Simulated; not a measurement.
# Rock-salt MgSe

All values below come from PBE (plane waves, PAW).

Numerical settings: plane-wave cutoff 520 eV, 12×12×12 k mesh, scalar-relativistic PAW data made under PBE.

Cell: measured lattice: a = b = c = 5.4600 Å, α = β = γ = 90.00°.

| Item | Value |
|---|---|
| elastic constant C11 | 129 GPa |
| elastic constant C12 | 36.7 GPa |
| elastic constant C44 | 43.6 GPa |
| Voigt–Reuss–Hill bulk modulus | 67.5 GPa |
| polycrystal shear modulus (Hill average) | 44.7 GPa |
| Young modulus | 110 GPa |
| Poisson ratio | 0.229 |

Note: the cell isn't this level's own, so it is under some stress, which shifts stiffness and frequencies.

Elastic constants are with the ions relaxed.

The computed numbers hold no vibrational or temperature effects.
